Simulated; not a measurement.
Input:

Input:
```yaml
crystal:
  periodic: [false, false, false]
  atoms:
    - {symbol: C, position_ang: [0.00789295, 0.76166946, -0.01439154]}
    - {symbol: C, position_ang: [-0.00789295, -0.76166946, 0.01439154]}
    - {symbol: O, position_ang: [1.03758682, 1.37942623, -0.02599294]}
    - {symbol: H, position_ang: [-0.99194739, 1.23600258, -0.02342361]}
    - {symbol: O, position_ang: [-1.03758682, -1.37942623, 0.02599294]}
    - {symbol: H, position_ang: [0.99194739, -1.23600258, 0.02342361]}
basis:
  gaussian:
    orbitals: aug-cc-pVDZ
magnetization: {spin_polarized: true, initial_magnetization: 2}
correlation: {method: ccsd_t, electrons: outside_noble_gas}
```

Q: What final total energy does it print?

A: -227.21848 Eh (CCSD(T)/aug-cc-pVDZ). The basis has 110 functions.

This is triplet glyoxal (charge 0), run at the relaxed geometry of the singlet.

The unrestricted Hartree–Fock reference is a saddle point at -226.51829 Eh. A lower determinant, at -226.54831 Eh, gives a higher CCSD(T) energy, -227.21242 Eh. The program warns that the coupled-cluster amplitudes may be one of several solutions.
